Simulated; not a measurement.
Ideal-gas functions of BH$_{6}$NSi, SMILES `B[SiH2]N` at 600 K and 1 bar, from a frequency run at PBE0-D4/def2-TZVP.

Molar mass 58.95 g/mol, point group C1 (symmetry number 1), electronic degeneracy 1, moments of inertia 26.308, 79.555, 99.367 u Å². Harmonic wavenumbers (cm⁻¹, unscaled): 160, 167, 228, 381, 406, 579, 641, 720, 794, 863, 915, 932, 954, 1171, 1583, 2109, 2201, 2579, 2662, 3601, 3694.

Use S(trans) = R[1.5 ln M + 2.5 ln T − 1.1517]; rotational temperatures θ = 24.2544 K / I; S(rot) = R[ln(√π/σ · √(T³/θAθBθC)) + 1.5]; for each mode x = 1.438777 ν̃/T, S = R[x/(eˣ − 1) − ln(1 − e⁻ˣ)] and H = RT x/(eˣ − 1); 1 cm⁻¹ = 0.0119627 kJ/mol; R = 8.31446 J/(mol·K).

Problem. By hand: the entropy, in J/(mol·K).

Solution. Translation 174.2. Rotation: θ = 0.9219, 0.3049, 0.2441 K, giving 108.1. Vibration, mode by mode: 16.33, 15.98, 13.44, 9.35, 8.86, 6.22, 5.51, 4.74, 4.11, 3.61, 3.27, 3.17, 3.04, 2.02, 0.91, 0.32, 0.27, 0.12, 0.10, 0.01, 0.01, in all 101.4. Electronic 0.0. Sum 383.7 J/(mol·K).

Problem. By hand: H − E and G − E in kJ/mol, counted from the electronic energy.

Solution. Zero-point energy ½ × 27340 × 0.0119627 = 163.5; thermal vibration 33.1; translation, rotation and pV give 4 RT = 20.0. H − E = 216.6 kJ/mol, and G − E = 216.6 − 600 × 383.7/1000 = -13.6 kJ/mol.

Vibration gives 26 % of the entropy. The sum counts one conformer and one mirror image; others add a mixing term.

Wall-clock times of runs on this molecule (9 atoms): PBE0-D4/def2-TZVP relaxation, 23 s; PBE0-D4/def2-TZVP vibrational analysis, 73 s. They ran on 2 threads of Arm Neoverse V1. The hosts were shared, so the times are rough. The program was a development build.
